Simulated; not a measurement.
Results of rVV10 (plane waves, PAW) for fcc Pb.

The input as run:

Input:
```yaml
crystal:
  lattice:
    - [0.0, 2.5644925483, 2.5644925483]
    - [2.5644925483, 0.0, 2.5644925483]
    - [2.5644925483, 2.5644925483, 0.0]
  atoms:
    - { symbol: Pb, position: [0.0, 0.0, 0.0] }
basis:
  ecutwfc: 520
  ecutrho_ratio: 4
  xc_grid: 2
kpoints:
  mp_grid: { grid: [20, 20, 20] }
hamiltonian:
  xc: { exchange: rpw86, correlation: pbe }
  dispersion: rvv10
  pseudopotentials: { kind: paw }
scf:
  occupations: { method: fermi_dirac, width: 0.05 }
  convergence: { dr2_threshold: 0.0000000001 }
output:
  forces: false
  stress: true
  eigenvalues: true
```

Output (set-up and result lines):

```
Crystal: 1 atoms, lattice volume = 33.731 Å³
Basis set: ecut = 520 eV, 893 PW (Γ), exchange–correlation on 54×54×54 points (8 copies of the dense FFT grid, shifted against one another)
Bands: 11, of which v1, the nominal top of the filled ones, is band 7 counted from 1 (6 counted from 0)
Symmetry: 48 space group operations
Space group: Fm-3m (ITA 225), of the structure as read, at distance tolerance 3.2e-5 Å
k-points: 256 of 8000
Functional: x = rpw86, c = pbe(β = 0.06672455060314922) + rvv10(b = 6.3, C = 0.0093)
SCF iter   1: F=—  HF=-11982.332272 eV  |F-HF|=—  |Δ(HF+E_count)|=         —  Δρ=6.72e-3  dr2=1.04e-2
SCF iter   2: F=—  HF=-11982.327530 eV  |F-HF|=—  |Δ(HF+E_count)|=   4.74e-3  Δρ=2.98e-3  dr2=2.12e-3
  ...
SCF iter   6: F=—  HF=-11982.326741 eV  |F-HF|=—  |Δ(HF+E_count)|=   5.92e-8  Δρ=1.84e-6  dr2=1.31e-9
SCF iter   7: F=-11982.326741 eV  HF=-11982.326741 eV  |F-HF|=3.27e-11  |Δ(HF+E_count)|=  1.95e-10  Δρ=3.29e-7  dr2=4.06e-11
SCF 1 converged in 7 iterations: F = -11982.326741 eV  dr2 = 4.06e-11
SCF converged after 7 iterations
Free energy (F): -11982.326741 eV
Internal energy: -11982.322358 eV  (E = F + TS)
E sigma→0 (E₀):  -11982.324549 eV
Fermi energy:    9.507660 eV
--- Stress (GPa, compression-positive) ---
       -1.466903      -0.000000       0.000000
       -0.000000      -1.466903      -0.000000
       -0.000000       0.000000      -1.466903
  P = ⅓ Tr σ = -1.4669 GPa (-14.669 kbar)
```

The cell is one volume of an energy–volume scan, off the minimum.

The PAW data were made under PBE.

Note: the cell is over a tenth larger than the published one, in part because this point of the scan is stretched: the negative pressure shows that the level's own minimum lies at a smaller volume.

The program is a quantum-chemistry and plane-wave code.
